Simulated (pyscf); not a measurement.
Single points on ωB97X-D3(BJ)/def2-SVP structures (PySCF, gas phase).

Q: PBE/def2-TZVP puts the barrier of `[InH3]` + `[FH]` → `[F][InH2]` + `[H][H]` (four-centre exchange; singlet surface; H–In, F–H broken, F–In, H–H formed) at -2.2 kcal/mol and the reaction energy at -16.7 kcal/mol, from the separated reactants. What do PBE0-D3(BJ)/def2-TZVP, M06-2X/def2-TZVP, ωB97M-D3(BJ)/def2-TZVP give on the same structures?

A: PBE0-D3(BJ): ΔE‡ = 1.4 kcal/mol, ΔE = -13.9 kcal/mol; M06-2X: ΔE‡ = 0.6 kcal/mol, ΔE = -18.5 kcal/mol; ωB97M-D3(BJ): ΔE‡ = 3.5 kcal/mol, ΔE = -14.6 kcal/mol. PBE's barrier lies under all of them, by 2.8 to 5.7 kcal/mol. Its reaction energy lies among theirs. On the reactant side the descent ends in an adduct with a F–In contact, 7.2 kcal/mol under the separated species and 9.2 kcal/mol under the saddle at ωB97X-D3(BJ)/def2-TZVP. At PBE the saddle lies under the separated reactants, which points to a path from their complex (located at ωB97X-D3(BJ) alone). What is counted as formed (F–In) is already present as a longer contact in the reactant adduct; forming that adduct is a step of its own. At the saddle there is also a short H–In contact that neither side keeps. This is the saddle that the search found; another between the same sides may lie lower. Elements past Kr carry the def2 core potentials, without spin-orbit coupling.
